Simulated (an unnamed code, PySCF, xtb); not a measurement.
Lewis adducts of Ga(F)3. Isolated molecules, 0 K electronic values unless said otherwise. One relaxed conformer stands for each flexible species; it need not be the lowest. Strings in code marks are SMILES.

Quantity: electronic binding energy of the ligand (relaxed singlet parts, no counterpoise or zero-point term), in kcal/mol.

Level 1: frozen-core CCSD(T)/cc-pVTZ // PBE-D3(BJ)/def2-SVP (unnamed code)
Level 2: PBE-D3(BJ)/def2-TZVP // PBE-D3(BJ)/def2-SVP (PySCF)
Level 3: HF/cc-pVTZ // PBE-D3(BJ)/def2-SVP (unnamed code)
Level 4: GFN2-xTB (xtb)

| species | level 2 | level 3 | level 4 |
|---|---|---|---|
| O(CH3)2: [Ga(F)3(O(CH3)2)] | 28.6 | 30.6 | 35.6 |
| CH3CN: [Ga(F)3(CH3CN)] | 26.0 | 28.5 | 37.8 |
| H2O: [Ga(F)3(H2O)] | 25.8 | 26.3 | 33.5 |

Q: What does level 1 give for each?

A: 
- O(CH3)2: [Ga(F)3(O(CH3)2)]: 34.8
- CH3CN: [Ga(F)3(CH3CN)]: 29.8
- H2O: [Ga(F)3(H2O)]: 29.2
